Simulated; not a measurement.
Reaction: HOCl (SMILES OCl) → OCl (SMILES [O]Cl, doublet) + H (doublet) (the H-O bond breaks)
Each species at its own B3LYP-D3(BJ)/def2-TZVP minimum.

Property: bond dissociation energy (enthalpy at 298 K, B3LYP-D3(BJ) rigid-rotor harmonic-oscillator terms), in kcal/mol. Radicals and triplets start from unrestricted determinants; spin-orbit coupling is neglected. CBS(X,Y): correlation extrapolated as X^-3, Hartree-Fock from the larger set (Q,5: extrapolated as (X+1)exp(-9√X)). A bracket is a step between two methods taken in the basis named. Functionals run without relativity, which enters their misses. Double hybrids freeze cores in their MP2 part. 'core' is core correlation in cc-pwCVTZ (1s frozen past Ne), 'X2C' scalar relativity in cc-pVTZ-DK, both at CCSD(T). Where a partner has so few electrons that a lower coupled-cluster level is exact, that level stands in.

CCSD(T)/CBS(cc-pV(Q+d)Z,cc-pV(5+d)Z) + [CCSDT(Q) - CCSD(T)]/cc-pV(T+d)Z + [CCSDTQ - CCSDT(Q)]/cc-pV(D+d)Z + core + X2C gives 95.1 kcal/mol.

Problem. How far off this value is PBE/def2-TZVPD, in which direction, and which of these levels come nearer: r2SCAN/def2-TZVPD, B3LYP/def2-TZVPD, PBE0/def2-TZVPD, wB97M-V/def2-TZVPD, B2PLYP/def2-TZVPD, CCSD(T)/CBS(cc-pV(Q+d)Z,cc-pV(5+d)Z) + core + X2C?

Solution. PBE gives 87.6 kcal/mol, 7.5 kcal/mol below it. Differences of the others: r2SCAN/def2-TZVPD -6.9; B3LYP/def2-TZVPD -4.9; PBE0/def2-TZVPD -6.0; wB97M-V/def2-TZVPD -1.7; B2PLYP/def2-TZVPD -3.6; CCSD(T)/CBS(cc-pV(Q+d)Z,cc-pV(5+d)Z) + core + X2C 0.5 kcal/mol. Nearer than PBE: r2SCAN/def2-TZVPD, B3LYP/def2-TZVPD, PBE0/def2-TZVPD, wB97M-V/def2-TZVPD, B2PLYP/def2-TZVPD, CCSD(T)/CBS(cc-pV(Q+d)Z,cc-pV(5+d)Z) + core + X2C.
